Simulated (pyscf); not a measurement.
# Routes from `[OH][NbH]([F])([F])[F]`

Candidate steps break at most two bonds and form at most two. Each was searched with GFN2-xTB (tblite) first. Structures and frequencies: ωB97X-D3(BJ)/def2-SVP in PySCF. Energies: ωB97M-D3(BJ)/def2-TZVP, kcal/mol, from the reactant's lowest minimum found, singlet surface; ΔG‡ with ideal gas, 1 atm, RRHO with modes under 100 cm⁻¹ raised to 100, one conformer, R ln 2 for chiral ones without a mode under 150 cm⁻¹.

```csv
products,type,ΔE‡,ΔE,ΔG‡ 298 K,ΔG‡ 900 K,ν‡ (cm⁻¹)
O=Nb(F)(F)–F + H₂,elimination,26.2,-9.7,23.8,25.6,1386i
H₂O + F–Nb(F)–F [singlet],"1,1-elimination",–,+48.4,–,–,1319i
```

A dash marks a saddle under its separated products, where this table gives no barrier: the separated products themselves set the least energy needed. Row 1: On the reactant side the descent ends in a point that may be a rotor saddle (no frequency run), 1.9 kcal/mol over the lowest minimum found and 23.8 kcal/mol under the saddle at ωB97X-D3(BJ)/def2-TZVP. Row 2: On the product side the descent ends in an adduct with a Nb–O contact, 21.0 kcal/mol under the separated species and 18.1 kcal/mol under the saddle at ωB97X-D3(BJ)/def2-TZVP. 

F–Nb(F)–F [singlet] is an excited spin state, 2.3 kcal/mol over the triplet at ωB97X-D3(BJ)/def2-TZVP. Plain bond fissions and candidates not yet searched are not listed, and one of them may be faster. Each barrier is that of the saddle found; lower ones may exist. A restricted singlet here is unstable towards spin polarisation, as is usual where a triplet lies low; its energy is less safe. Elements past Kr carry the def2 core potentials, without spin-orbit coupling.
